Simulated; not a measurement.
in.yaml

```yaml
crystal:
  periodic: [false, false, false]
  atoms:
    - {symbol: B, position_ang: [0.000000, 0.000000, 0.114060]}
    - {symbol: B, position_ang: [0.000000, 0.000000, -1.406367]}
    - {symbol: H, position_ang: [0.000000, 0.000000, 1.292307]}
basis:
  gaussian: {orbitals: 6-31G}
total_charge: 1
magnetization: {spin_polarized: true, initial_magnetization: 4}
correlation: {method: mp2, electrons: valence}
output: {forces: true}
```

```sh
$ dft run in.yaml --threads 1 --pin off --events-out ev --progress --plain --max-ram 2393MiB
```

Output:

```
284 factors; integrals over basis functions are off by at most 2.3e-4 eV
mean field evaluation 1: about -1340.1603 eV, gradient 8.5e0 eV
mean field evaluation 2: about -1340.1789 eV, gradient 8.5e0 eV
mean field evaluation 4: about -1340.9962 eV, gradient 7.0e-1 eV
mean field evaluation 8: about -1341.0129 eV, gradient 2.4e-1 eV
mean field evaluation 16: about -1341.0387 eV, gradient 3.2e-4 eV
mean field -1341.03872019 eV, -49.2822639782 hartree, gradient 4.0e-6 eV, S^2 6.003180; 2 other end points of the search recorded, 0 dependent functions left out
2 core orbitals not correlated: weight in the atoms' cores, before any rotation towards them, 1.000 or more for the frozen orbitals, at most 0.000 for the correlated occupied ones
reference -1341.03872019 eV, -49.2822639782 hartree; 5, 1 occupied and 13, 17 virtual orbitals, 284 factors
second order -1.33501167 eV of doubles, -0.00000000 eV of singles
the calculation of the forces begins
Total energy: -1342.37373186 eV, -49.3313247523 hartree
Atom 0 at     0.000000     0.000000     0.114060 Å, force     0.000000    -0.000000    -3.340977 eV/Å
Atom 1 at     0.000000     0.000000    -1.406367 Å, force     0.000000     0.000000    -0.788979 eV/Å
Atom 2 at     0.000000     0.000000     1.292307 Å, force     0.000000    -0.000000     4.129956 eV/Å
Dipole moment:     0.000000     0.000000     0.604932 e Å
```

Forces (eV/Å):
```
B    0.000  0.000 -3.341
B    0.000  0.000 -0.789
H    0.000  0.000  4.130
```

Ran on 1 thread of Intel Xeon Platinum 8259CL, shared host: 0.3 s wall, 0.14 GiB peak host memory.
